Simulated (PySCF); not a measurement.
C₄H₆NO (doublet state).
Structure used (GFN2-xTB), in Å, numbered top down from 1:
```
atom  x, y, z in Å
C1    -0.8760    1.0585    1.0630
C2    -0.5270    0.1848    0.1751
C3    -1.4597   -0.7008   -0.5999
C4     0.9322    0.0108   -0.2523
N5     1.8201    0.1799    0.7469
O6     1.2389   -0.2450   -1.3913
H7    -0.4155    1.7937    1.6821
H8    -1.3228   -1.7385   -0.2971
H9    -1.2200   -0.6253   -1.6585
H10   -2.4923   -0.4117   -0.4308
H11    2.8047    0.1043    0.5491
H12    1.5186    0.3886    1.6819
```

The hyperfine couplings belong to this conformer and change with its torsions.

Identity: `O=C(N)/C(=[C]\[H])C` [radical].

Computed, not measured: UKS B3LYP, pcH-1 on C H N O, non-relativistic, mean-field spin-orbit, GIAO in PySCF 2.14.0. One conformer (not necessarily the lowest) at the GFN2-xTB geometry, without solvent, vibrations or thermal averaging. The geometry wasn't refined by DFT: couplings that depend on bond lengths, twists or pyramidal angles can differ widely from those at the functional's own minimum. The frame is twisted about the C2–C4 bond at this geometry (dihedral C3–C2–C4–O6 = 33°); couplings at other torsion angles weren't computed. Stability of the SCF solution: not tested.

Problem. What is the g tensor, term by term?

Solution. 
```tsv
Δg (ppm)	1	2	3
relativistic mass correction	-162	-162	-162
gauge correction	13	24	2
orbital Zeeman/spin–orbit	-135	102	583
total	-284	-35	424
```

So g = 2.00204, 2.00228, 2.00274 and g_iso = 2.00235; the tensor is rhombic: the two nearest values differ by 35 % of g3 − g1. 

Problem. At 94.171 GHz, how far is the centre of the isotropic spectrum from where a free electron (g = 2.002319) resonates?

Solution. B = hν/(g μB) with μB/h = 13.99624 MHz/mT gives 3360.26 mT for the free electron and 3360.20 mT at g_iso, 0.06 mT lower.

Problem. What effective moment and Curie constant follow for a powder?

Solution. With the mean of g² = 4.0094 and S(S+1) = 0.75: μ_eff = √(⟨g²⟩S(S+1)) = 1.734 μB and χT = 0.12505·⟨g²⟩·S(S+1) = 0.376 cm³ K/mol (cgs; spin-Hamiltonian part alone).

Problem. In a frozen sample, at which fields do the three g values resonate at 9.5, 34, 94 and 263 GHz (hyperfine left aside), and which band first spreads them over more than twice a line width of 0.3 mT?

Solution. 
```tsv
band	GHz	B(g3) mT	B(g2) mT	B(g1) mT	spread mT
X	9.5	338.91	338.99	339.03	0.12
Q	34.0	1212.95	1213.23	1213.38	0.43
W	94.0	3353.44	3354.21	3354.63	1.19
J	263.0	9382.51	9384.66	9385.83	3.32
```

The spread grows in proportion to the frequency. W band is the first where it exceeds 0.6 mT.

The largest Mulliken spin populations are on C1 (+1.02), C2 (-0.16) and C4 (+0.06). No atom but C1 exceeds +0.15.

The HOMO–LUMO gaps are 5.55 eV among the α and 4.91 eV among the β orbitals.

The run took 31 s wall on one thread of an Arm Neoverse V1, on a shared host.
